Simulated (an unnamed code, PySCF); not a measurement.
Species: sum formula BH$_{2}$S$_{3}$, charge 0, multiplicity 2. It need not be the lowest isomer of its formula. 
Structure (B3LYP-D3(BJ)/def2-TZVP (unnamed code) minimum search):
SMILES: [S]B(S)S
```xyz
6

S     -0.3133     1.2214    -1.3046
B     -0.0076     0.0298    -0.0318
S      1.6755    -0.4043     0.5001
S     -1.3573    -0.8358     0.8245
H      2.3429     0.4115    -0.3333
H     -2.3816    -0.2606     0.1721
```
Charge 0, spin multiplicity 2.


Property: enthalpy of formation at 298 K (from the atomisation energy, B3LYP-D3(BJ)/def2-TZVP harmonic zero-point and thermal terms from PySCF, and the atoms' enthalpies of formation in the G2/97 table, which holds older values for B and Si; no spin-orbit terms, and no core term in the frozen-core levels), in eV. Cores are frozen in the correlated levels unless marked. Open shells are spin-unrestricted. No spin-orbit coupling. No relativistic terms. The coupled-cluster limit lacks core correlation, which all-electron functionals hold. CBS marks a two-point X^-3 extrapolation of the correlation energy; Hartree-Fock from the larger set.

```csv
level,program,enthalpy of formation at 298 K (eV)
HF/6-31G,unnamed code,8.47
SVWN5/def2-TZVPD,unnamed code,-3.69
PBE0/def2-TZVP,unnamed code,-0.36
wB97M-V/def2-TZVPD,unnamed code,-0.43
```

Question: What does CCSD(T)/CBS(aug-cc-pV(T+d)Z,aug-cc-pV(Q+d)Z) (unnamed code) give?

Answer: -0.12 eV, so wB97M-V/def2-TZVPD differs from it by -0.31 eV.
